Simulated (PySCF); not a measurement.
C4H3F.
SMILES: `FC=C1C=C1`

Computed with MP2 and CCSD/aug-cc-pVDZ in PySCF, restricted Hartree–Fock reference, 5 core orbitals frozen, non-relativistic, gas phase, PBE0-D3(BJ)/def2-SVP geometry.

E(HF) = -252.54325 Eh.

(1) How large is the problem?

(2) What are the MP2 and CCSD correlation energies?

(3) What is the T1 diagnostic?

(4) How does correlation change the dipole moment?

Results:

(1) 142 basis functions and 36 electrons; 5 orbitals frozen, which leaves o = 13 correlated occupied and v = 124 virtual orbitals. That is o·v = 1612 singles and o·v(o·v + 1)/2 = 1300078 distinct closed-shell doubles amplitudes before symmetry; the costliest CCSD step grows as o²v⁴ = 4.0 × 10^10.

(2) MP2 -0.7244 Eh and CCSD -0.7534 Eh, which gives totals of -253.26760 and -253.29662 Eh. That is 0.788 eV for each correlated electron at CCSD (1978 kJ/mol in all, 0.297 % of the total energy); MP2 gives 96.1 % of the CCSD value.

(3) 0.0138, below the customary warning level of 0.02. It is the norm of the spatial-orbital singles amplitudes over the root of the number of correlated electrons, so the norm is 0.070.

(4) HF gives 3.60 D and CCSD (unrelaxed density) 3.07 D, a change of -0.53 D.

No triples correction and no basis-set extrapolation were made.

The job also held the EOM ionisation roots. The run took 5.0 min wall on one thread of an Arm Neoverse N1 (shared host).
